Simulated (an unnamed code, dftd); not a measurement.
System: CH$_{4}$N, charge 0, doublet. CH4N (SMILES [CH2]N, doublet).
B3LYP-D3(BJ)/def2-TZVP minimum from the unnamed code:
```xyz
6

C      0.1231     0.7206    -0.0043
N     -0.0884    -0.6546     0.0035
H     -0.4969    -1.0305     0.8459
H     -0.5248    -1.0357    -0.8225
H      0.4664     1.1652     0.9184
H      0.4354     1.1594    -0.9407
```
Charge 0, spin multiplicity 2.

Wanted: enthalpy of formation at 298 K (by atomisation, with harmonic B3LYP-D3(BJ) thermal terms and the atoms' measured values of the G2/97 table; no spin-orbit terms), in kcal/mol. Radicals and triplets start from unrestricted determinants; spin-orbit coupling is neglected. Cores are frozen in correlated methods. Rows without X2C or -DK are non-relativistic. CBS(X,Y): correlation extrapolated as X^-3, Hartree-Fock from the larger set (Q,5: extrapolated as (X+1)exp(-9√X)). A bracket is a step between two methods taken in the basis named. The functionals are non-relativistic, so their misses hold any scalar relativity. '+ core + X2C': CCSD(T) terms for core correlation (cc-pwCVTZ) and scalar relativity (cc-pVTZ-DK). Where a partner has so few electrons that a lower coupled-cluster level is exact, that level stands in.

| level | program | enthalpy of formation at 298 K (kcal/mol) | difference against the last row |
|---|---|---|---|
| HF/aug-cc-pVDZ | unnamed code | 184.7 | 148.9 |
| r2SCAN-D3(BJ)/def2-TZVPD | unnamed code + dftd3 | 34.4 | -1.4 |
| r2SCAN-D4/def2-TZVPD | unnamed code + dftd4 | 34.5 | -1.3 |
| MP2/CBS(cc-pVTZ,cc-pVQZ) | unnamed code | 35.0 | -0.8 |
| CCSD/CBS(aug-cc-pVTZ,aug-cc-pVQZ) | unnamed code | 43.8 | 8.0 |
| CCSD(T)/cc-pVTZ | unnamed code | 51.2 | 15.4 |
| CCSD(T)/cc-pV5Z | unnamed code | 39.8 | 4.0 |
| CCSDT(Q)/aug-cc-pVDZ | unnamed code | 71.7 | 35.9 |
| CCSDT(Q)/cc-pVDZ | unnamed code | 80.4 | 44.6 |
| CCSDT(Q)/cc-pVTZ | unnamed code | 51.1 | 15.3 |
| CCSD(T)/CBS(cc-pVQZ,cc-pV5Z) + [CCSDT(Q) - CCSD(T)]/cc-pVDZ + core + X2C | unnamed code | 35.5 | -0.3 |
| CCSD(T)/CBS(cc-pVQZ,cc-pV5Z) + [CCSDT(Q) - CCSD(T)]/cc-pVTZ + core + X2C | unnamed code | 35.8 | 0.0 |
